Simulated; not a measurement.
**Nudged elastic band run: C2H5O, charge -1**

input.yaml

```yaml
crystal:
  periodic: [false, false, false]
  atoms:
    - { symbol: C, position_ang: [-0.304356, 0.73976, -0.336386] }
    - { symbol: C, position_ang: [0.093292, -0.72131, -0.280422] }
    - { symbol: O, position_ang: [0.748782, -0.891318, 1.064141] }
    - { symbol: H, position_ang: [-0.974908, 0.905871, -1.19466] }
    - { symbol: H, position_ang: [0.561469, 1.406274, -0.481745] }
    - { symbol: H, position_ang: [-0.835533, 1.137257, 0.569293] }
    - { symbol: H, position_ang: [-0.868935, -1.275112, -0.169313] }
    - { symbol: H, position_ang: [1.5802, -1.301421, 0.829092] }
total_charge: -1
basis:
  gaussian: { orbitals: def2-mTZVP }
hamiltonian:
  xc: pbe0
  dispersion: d4
neb:
  order_check: false
  images: 7
  f_tol: 0.03
  max_iterations: 60
  initial_path: idpp
  spring: 50.0
  final_atoms:
    - { symbol: C, position_ang: [-0.27796114, 0.77307431, -0.27850481] }
    - { symbol: C, position_ang: [0.51074123, -0.52067309, -0.27565027] }
    - { symbol: O, position_ang: [0.18551577, -1.16782735, 1.04400503] }
    - { symbol: H, position_ang: [-1.35665717, 0.68912677, 0.02065025] }
    - { symbol: H, position_ang: [-0.26272249, 1.21053352, -1.28956879] }
    - { symbol: H, position_ang: [0.15286579, 1.5300873, 0.39689168] }
    - { symbol: H, position_ang: [-0.00823055, -1.17334699, -1.01686058] }
    - { symbol: H, position_ang: [1.05645957, -1.34097346, 1.39903749] }
```

Run as:

```bash
$ dft run input.yaml --threads 1 --pin off --max-ram 2048MiB --backend cpu --events-out ev --progress --plain --runs-dir out
```

Output, in part (warnings, iteration lines, the closing report on the highest movable image, with atoms numbered from 0):

```
NEB end point (image 0): max|allowed force component| = 2.314e-3 eV/Å (the criterion of neb.relax_end_points is 1.000e-2)
NEB end point (image 8): max|allowed force component| = 3.779e-3 eV/Å (the criterion of neb.relax_end_points is 1.000e-2)
NEB iter   1: max|band force component| = 9.585e-1 eV/Å  barrier→ = 0.3578 eV  barrier← = 0.3578 eV  Δτ_max = 0.1349 Å  (218 SCF iters)
NEB iter   2: max|band force component| = 2.548e-1 eV/Å  barrier→ = 0.2232 eV  barrier← = 0.2231 eV  CI = image 4  Δτ_max = 0.1133 Å  (176 SCF iters)
NEB iter   3: max|band force component| = 1.477e-1 eV/Å  barrier→ = 0.2096 eV  barrier← = 0.2095 eV  CI = image 4  Δτ_max = 0.0269 Å  (173 SCF iters)
NEB iter   4: max|band force component| = 8.793e-2 eV/Å  barrier→ = 0.2064 eV  barrier← = 0.2064 eV  CI = image 4  Δτ_max = 0.0137 Å  (172 SCF iters)
NEB iter   5: max|band force component| = 5.992e-2 eV/Å  barrier→ = 0.2062 eV  barrier← = 0.2062 eV  CI = image 4  Δτ_max = 0.0135 Å  (172 SCF iters)
NEB iter   6: max|band force component| = 1.265e-2 eV/Å  barrier→ = 0.2061 eV  barrier← = 0.2061 eV  CI = image 4  Δτ_max = 0.0000 Å  (355 SCF iters)
Total energy: -4196.51969843 eV, -154.2192544140 hartree
Atom 0 at    -0.151415     0.790229    -0.358202 Å, force     0.002457    -0.005281    -0.002161 eV/Å
Atom 1 at     0.326433    -0.669229    -0.291139 Å, force    -0.002919    -0.005197     0.008691 eV/Å
Atom 2 at     0.106585    -1.117962     1.136075 Å, force     0.005418     0.005724    -0.009091 eV/Å
Atom 3 at    -1.111127     0.972330    -0.893154 Å, force    -0.001504     0.001028     0.000271 eV/Å
Atom 4 at     0.574529     1.479429    -0.824010 Å, force    -0.000325     0.000954    -0.000222 eV/Å
Atom 5 at    -0.305453     1.159333     0.668160 Å, force    -0.001657     0.003455     0.003353 eV/Å
Atom 6 at    -0.434487    -1.264015    -0.838576 Å, force    -0.000503     0.001031    -0.004057 eV/Å
Atom 7 at     0.994946    -1.350114     1.400845 Å, force    -0.000968    -0.001715     0.003216 eV/Å
Dipole moment:    -0.171133     0.280526     0.273065 e Å
```

The forces met the threshold. Another band between the same ends (7 images) ends at a top of the same energy, where a vibrational analysis finds 1 clearly imaginary mode. Limits of this set-up: an anion without diffuse functions, the dipole of an ion depends on the origin.

Final band (atoms are numbered from 1 in the order of the input):

```csv
image,path coordinate (Å),energy (eV),dihedral H6–C1–C2–O3 (°)
0,0.00,0.000,-48
1,0.35,0.030,-33
2,0.70,0.102,-19
3,1.05,0.176,-3
4,1.39,0.206,12
5,1.75,0.174,28
6,2.11,0.101,44
7,2.47,0.030,59
8,2.83,0.000,73
```

The run took 98 s on 1 thread of Arm Neoverse V1, with other jobs on the host, peak memory 0.14 GiB.
